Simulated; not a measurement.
**Volume per atom (Å³) in related cells**

A. Cr (bcc, Im-3m), non-magnetic (run without spin polarisation)
B. Cr (bcc, Im-3m), antiparallel moments

Computed with an electronic-structure code (plane waves, PAW), the program's default PAW set. Each column's cells are at rest at that level. The structures are the rest points that the relaxations reached, not proven lowest.

```tsv
cell	PBE
A	11.56
B	11.74
```

With PBE the value of B exceeds that of A by 0.18 Å³.

The program is an electronic-structure code.
